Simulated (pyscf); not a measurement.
Elementary routes open to `[CH3][CH3]` + `[CH2]` [triplet] in the gas phase (triplet surface):
A. `[CH2][CH3]` [doublet] + `[CH3]` [doublet] (C–H broken; C–H formed)
B. `[CH2][CH3]` [doublet] + `[CH3]` [doublet] (C–C broken; C–C formed)

PySCF, gas phase, ωB97X-D3(BJ)/def2-SVP geometries. MP2 and CC: frozen core, UHF for open shells. ΔMP2 is the change of the MP2 total energy from the triple- to the quadruple-zeta basis.

Problem. Rank the routes by free-energy barrier at 600 K, lowest first, for CCSD(T)/def2-TZVPP + ΔMP2(QZVPP) energies (ideal gas, 1 atm, RRHO with modes under 100 cm⁻¹ raised to 100, one conformer, R ln 2 for chiral ones without a mode under 150 cm⁻¹).

Solution. A (23.0 kcal/mol), B (59.7 kcal/mol)

Route A is the fastest of these, ahead of the next by 36.6 kcal/mol. Both routes give the same products (ΔG = -13.6 kcal/mol), so only the barriers tell them apart. At 1200 K A is still the fastest. Only these routes are compared; each barrier is that of the saddle found, and lower ones may exist. The CCSD(T) − MP2 part came from the unnamed code, without density fitting, on the same reference. A UHF reference is spin-contaminated (<S²> up to 2.13), which harms MP2 most.
